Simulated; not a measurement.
The input, for the program:

```yaml
crystal:
  periodic: [false, false, false]
  atoms:
    - {symbol: Al, position_ang: [0.000000, 0.000000, 0.000000]}
    - {symbol: Li, position_ang: [0.000000, 0.000000, 2.635300]}
basis:
  gaussian: {orbitals: def2-SVP}
hamiltonian: {pseudopotentials: {relativity: scalar}}
correlation: {active_space: {window: {electrons: 2, orbitals: 6}, states: [{multiplicity: 1, weights: [1, 1, 0.5]}, {multiplicity: 3, weights: [1]}], root: 2}}
accuracy: high
output: {forces: true}
```

```sh
$ dft run in.yaml --threads 1 --pin off --events-out ev --progress --plain --max-ram 2393MiB
```

Output:

```
495 factors; integrals over basis functions are off by at most 3.6e-9 eV
mean field evaluation 1: about -6791.5690 eV, gradient 5.1e0 eV
mean field evaluation 2: about -6791.5684 eV, gradient 5.1e0 eV
mean field evaluation 4: about -6792.1969 eV, gradient 1.2e0 eV
mean field evaluation 8: about -6792.2310 eV, gradient 5.1e-3 eV
mean field -6792.23100270 eV, -249.6098854098 hartree, gradient 6.6e-8 eV, S^2 0.000000; 0 other end points of the search recorded, 0 dependent functions left out
reference -6792.23100270 eV, -249.6098854098 hartree; 8, 8 occupied and 19, 19 virtual orbitals, 495 factors
state -6792.70215366 eV, -249.6271998880 hartree
state -6791.83575824 eV, -249.5953604438 hartree
state -6791.81726543 eV, -249.5946808454 hartree
state -6792.60442625 eV, -249.6236084719 hartree
the calculation of the forces begins
Total energy: -6791.81726543 eV, -249.5946808454 hartree
Relativity: scalar
Atom 0 at     0.000000     0.000000     0.000000 Å, force    -0.000000    -0.000000    -0.500156 eV/Å
Atom 1 at     0.000000     0.000000     2.635300 Å, force     0.000000     0.000000     0.500156 eV/Å
Dipole moment:    -0.000000     0.000000     0.630530 e Å
```

Forces (eV/Å):
```
Al   0.000  0.000 -0.500
Li   0.000  0.000  0.500
```

Ran on 1 thread of Intel Xeon, shared host: 2 s wall, 0.19 GiB peak host memory.
